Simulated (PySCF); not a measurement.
# Calibrating a computed proton affinity (−ΔH)

Energies: ωB97X-D3(BJ)/def2-TZVP (PySCF, density fitting, integration grid level 2) on PBE0-D3(BJ)/def2-SVP structures. Zero-point and thermal terms (298.15 K, 1 bar) come from unscaled PBE0-D3(BJ)/def2-SVP harmonic frequencies, with soft modes damped to free rotors in the entropy.

```json
{"molecule": "butyraldehyde, `CCCC=O` (C4H8O)", "computed / kJ/mol": "802", "measured / kJ/mol": "793"}
{"molecule": "methoxyethane, `CCOC` (C3H8O)", "computed / kJ/mol": "819", "measured / kJ/mol": "809"}
{"molecule": "`COCCO` (C3H8O2)", "computed / kJ/mol": "833", "measured / kJ/mol": "769"}
{"molecule": "furan, `c1ccoc1` (C4H4O)", "computed / kJ/mol": "834", "measured / kJ/mol": "803"}
{"molecule": "cyclopropanecarboxylic acid, `O=C(O)C1CC1` (C4H6O2)", "computed / kJ/mol": "836", "measured / kJ/mol": "821"}
{"molecule": "`C=COC(C)=O` (C4H6O2)", "computed / kJ/mol": "844", "measured / kJ/mol": "814"}
{"molecule": "ethyl isopropyl ether, `CCOC(C)C` (C5H12O)", "computed / kJ/mol": "850", "measured / kJ/mol": "843"}
{"molecule": "gamma-butyrolactone, `O=C1CCCO1` (C4H6O2)", "computed / kJ/mol": "851", "measured / kJ/mol": "?"}
{"molecule": "2-methoxypropene, `C=C(C)OC` (C4H8O)", "computed / kJ/mol": "914", "measured / kJ/mol": "895"}
```

Task: Fit a straight line to the complete rows and predict the measured value of gamma-butyrolactone, `O=C1CCCO1` (C4H6O2).

Result: measured = -15.1 + 0.9904·computed (8 points, rms 18 kJ/mol, correlation 0.865). At 851 this gives 828 kJ/mol; the measured value is 840 kJ/mol, so the fit is off by 12. One far point carries much of this line.

Measured values: NIST Chemistry WebBook, evaluated or the median of agreeing entries.

2-methoxyethanol, furan, vinyl acetate: the gap is larger than usual, and may come from another state, site, conformer or species, from the functional or basis, or from an outlying measurement.

(gamma-butyrolactone) Run with `OMP_NUM_THREADS=1 python redox_run.py task.json out` on 1 thread of Arm Neoverse V1, a shared host. Structures, frequencies and single points: 13 min of wall time.
